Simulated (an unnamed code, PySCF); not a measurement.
Species: AlH, net charge 0, triplet state. This is an excited triplet: at this geometry the singlet lies 1.87 eV lower at CCSD(T)/CBS(aug-cc-pV(T+d)Z,aug-cc-pV(Q+d)Z). 
Structure (B3LYP-D3(BJ)/def2-TZVP (unnamed code) minimum search):
```xyz
2

Al     0.0000     0.0000    -0.1147
H      0.0000     0.0000     1.4914
```
Charge 0, spin multiplicity 3.

Dipole moments at this geometry, in debye (magnitudes).

```tsv
level	program	dipole (D)
HF/def2-TZVPD	PySCF	0.65
M06-L/def2-TZVPD	PySCF	0.44
BHLYP/def2-TZVPD	unnamed code	0.60
HSE06/def2-TZVPD	unnamed code	0.54
CAM-B3LYP/def2-TZVPD	unnamed code	0.56
CCSD(T)/aug-cc-pV(D+d)Z	unnamed code	(withheld)
```

Q: What belongs in the gaps?

A: 
- CCSD(T)/aug-cc-pV(D+d)Z, dipole (D): 0.57
